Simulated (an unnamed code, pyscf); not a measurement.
`[CH2]=[O]` + `[CH4]` -> `[CH2]=[O]` + `[CH4]`, a four-centre exchange on the singlet surface: C–H, C–H broken, C–H, C–H formed. Optimised with ωB97X-D3(BJ)/def2-SVP in PySCF. Wave-function energies: unnamed code, frozen core, RHF or UHF references. In kcal/mol, from the separated reactants.

```csv
level,barrier,reaction energy
B3LYP-D3(BJ)/def2-TZVP,97.31,0.00
M06-2X/def2-TZVP,100.54,0.00
CCSD(T)/cc-pV(D+d)Z,109.94,0.00
CCSDT(Q)/cc-pV(D+d)Z,…,0.00
CCSD(T)/cc-pV(T+d)Z,104.25,0.00
CCSD(T)/cc-pV(Q+d)Z,…,0.00
```

Task: Complete the blanks.

Result: 
- CCSDT(Q)/cc-pV(D+d)Z, barrier: 109.23
- CCSD(T)/cc-pV(Q+d)Z, barrier: 102.53

In cc-pV(D+d)Z, going from CCSD(T) to CCSDT(Q) shifts the barrier by -0.71 and the reaction energy by 0.00 kcal/mol. With HF in the quadruple-zeta basis and the correlation energy extrapolated as X⁻³ from X = 3, 4, CCSD(T) gives 101.93 and 0.00; adding the double-zeta shift gives ΔE‡ = 101.22 and ΔE = 0.00 kcal/mol, without core correlation, relativity or geometry relaxation at these levels. The same reactants have a lower exit, to H₃C–CH=O + H₂ (barrier +82.91 kcal/mol at ωB97M-D3(BJ), against +101.10 kcal/mol here). One saddle was located; it need not be the lowest between these sides.
